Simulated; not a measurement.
One start relaxed at several levels (unnamed code in def2-TZVP; correlated levels with the program's default frozen cores; the program runs unrestricted): [hydrogen sulfide]+, multiplicity 2.

```xyz
3

S     -0.0246     0.6200    -0.0086
H     -0.9318    -0.3799    -0.0016
H      0.9565    -0.2401     0.0101
```
Charge +1, spin multiplicity 2.

CCSD(T) started from a stationary point reached with PBE0/def2-TZVP. Bonds are judged by distance (1.2 times the sum of covalent radii, 1.32 for bridging hydrogen, 1.5 where pieces are held stiffly; atoms across a flat four-ring of two O, N, S or halogen bridges, and doubly bridged s-block atoms, are not joined).

The multiplicity alone is fixed; the levels may sit in different spatial states.

```json
[
 {"level": "PBE", "first stationary point": "minimum", "lowering from it (kcal/mol)": "0.0", "final structure": "same bonds", "point group": "C2v", "S–H bonds (Å)": "1.376", "lowest mode (cm⁻¹)": "1143", "rough cost (core-s, shared machine)": "8"},
 {"level": "r2SCAN", "first stationary point": "minimum", "lowering from it (kcal/mol)": "0.0", "final structure": "same bonds", "point group": "C2v", "S–H bonds (Å)": "1.364", "lowest mode (cm⁻¹)": "1179", "rough cost (core-s, shared machine)": "10"},
 {"level": "B3LYP (VWN5)", "first stationary point": "minimum", "lowering from it (kcal/mol)": "0.0", "final structure": "same bonds", "point group": "C2v", "S–H bonds (Å)": "1.364", "lowest mode (cm⁻¹)": "1186", "rough cost (core-s, shared machine)": "10"},
 {"level": "PBE0", "first stationary point": "minimum", "lowering from it (kcal/mol)": "0.0", "final structure": "same bonds", "point group": "C2v", "S–H bonds (Å)": "1.363", "lowest mode (cm⁻¹)": "1182", "rough cost (core-s, shared machine)": "10"},
 {"level": "CCSD(T)", "first stationary point": "minimum", "lowering from it (kcal/mol)": "0.0", "final structure": "same bonds", "point group": "C2v", "S–H bonds (Å)": "1.361", "lowest mode (cm⁻¹)": "1200", "rough cost (core-s, shared machine)": "30 (from a pre-relaxed start)"}
]
```

No other multiplicity that converged ends lower.
PBE, B3LYP (VWN5): At the end point <S²> = 0.75.
r2SCAN, PBE0: At the end point <S²> = 0.76.
CCSD(T): At the end point <S²> of the reference = 0.77.
